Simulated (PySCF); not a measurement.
Malondialdehyde, C3H4O2.
Geometry (PBE0-D3(BJ)/def2-SVP, Å), atoms numbered from 1 in this order:
```xyz
9
C3H4O2 angstrom
O     -1.2962   -1.2984    0.6498
C     -1.2402   -0.2149    0.1355
C      0.0401    0.5277   -0.1473
C      1.2950   -0.2916    0.0284
O      2.2601   -0.1767   -0.6760
H     -2.1725    0.3308   -0.1629
H      0.0245    0.9913   -1.1468
H      0.0796    1.3698    0.5727
H      1.2712   -1.0149    0.8791
```

Method: EOM-IP-CCSD/aug-cc-pVDZ in PySCF, restricted Hartree–Fock reference, frozen core, non-relativistic, gas phase, PBE0-D3(BJ)/def2-SVP geometry.

The vertical ionisation energies are 9.94, 10.90, 13.43, 14.22, 15.00, 15.39, 16.28, 16.83 eV.

Task: Which Hartree–Fock orbital leads each hole, and what is its Koopmans value −ε?

Result: 
```tsv
leading hole (HF orbital)	Koopmans (eV)	EOM-IP-CCSD (eV)	change (eV)	one-hole share
HOMO	11.53	9.94	-1.59	0.95
HOMO-1	12.59	10.90	-1.69	0.95
HOMO-2	14.10	13.43	-0.67	0.95
HOMO-3	14.83	14.22	-0.61	0.94
HOMO-4	16.53	15.00	-1.53	0.94
HOMO-5	17.25	15.39	-1.86	0.94
HOMO-6	17.81	16.28	-1.53	0.94
HOMO-7	18.69	16.83	-1.86	0.94
```

Task: Does the order of the lines follow the orbital energies?

Result: Yes, no two lines change places. The corrections run from -1.86 to -0.61 eV, with a mean of -1.42 eV over the 8 lines; no line lies above its Koopmans value. Koopmans values leave out both the relaxation of the orbitals and the change in correlation energy.

Task: At what kinetic energies would He I light (21.22 eV) eject these electrons?

Result: 11.28 eV (HOMO), 10.32 eV (HOMO-1), 7.79 eV (HOMO-2), 7.00 eV (HOMO-3), 6.22 eV (HOMO-4), 5.83 eV (HOMO-5), 4.94 eV (HOMO-6), 4.39 eV (HOMO-7).

Task: What total energy has the lowest final state, and which wavelength reaches it?

Result: E(CCSD) + ionisation energy = -266.49502 + 0.36519 = -266.12983 Eh, at the geometry of the initial state. The threshold wavelength is 1239.84 eV nm/9.94 eV = 124.7 nm.

One root was sought for each valence orbital with −ε under 21 eV, eight at most, so deeper holes and satellites are missing; no vibrational structure.

One conformer stands for the species.

The PySCF run behind this (9 atoms in its input) needed 4.1 min of wall time on one thread (processor not recorded).
